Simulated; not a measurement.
One change: `COCC=N` becomes `CNCOC`.

PBE0-D4/def2-TZVP geometries, multiplicity 1. Each molecule was computed in one conformer, which needn't be the lowest.

```tsv
property	`COCC=N`
LUMO energy (ωB97M-V/def2-TZVPP) / eV	1.86
HOMO energy (PBE/def2-TZVPP) / eV	-5.86
size of the dipole moment (PBE/def2-TZVPP) / D	1.77
HOMO–LUMO gap (PBE/def2-TZVPP) / eV	4.30
size of the dipole moment (ωB97M-V/def2-TZVPP) / D	1.83
HOMO energy (ωB97M-V/def2-TZVPP) / eV	-9.78
```

Task: What does the change do to each property? (An estimate is asked.)

Result: the program gave:
| property | `CNCOC` | shift |
| --- | --- | --- |
| LUMO energy (ωB97M-V/def2-TZVPP) / eV | 2.49 | 0.63 |
| HOMO energy (PBE/def2-TZVPP) / eV | -5.31 | 0.55 |
| size of the dipole moment (PBE/def2-TZVPP) / D | 1.35 | -0.42 |
| HOMO–LUMO gap (PBE/def2-TZVPP) / eV | 5.54 | 1.24 |
| size of the dipole moment (ωB97M-V/def2-TZVPP) / D | 1.43 | -0.40 |
| HOMO energy (ωB97M-V/def2-TZVPP) / eV | -9.14 | 0.64 |

With PBE0 the HOMO rises by 0.64 eV and the LUMO rises by 1.46 eV, so the gap widens by about 0.82 eV. PBE moves the HOMO by 0.55 eV and ωB97M-V by 0.64 eV. Dipoles are sizes alone; their direction can turn.

Positive LUMOs are unbound, so they and the gaps depend on the basis.

Wall-clock times of runs on species here (12 to 14 atoms): PBE0-D4/def2-TZVPP single point (2 runs), 2.4 to 2.5 s each; B97M-V/def2-TZVPP single point, 8.5 s; PBE0-D4/def2-TZVP relaxation (2 runs), 21 to 26 s each; PBE0-D4/def2-TZVP vibrational analysis, 2.6 min. They ran on 4 threads of Arm Neoverse V1 or Arm Neoverse V2. The hosts were shared, so the times are rough. The program was a development build.
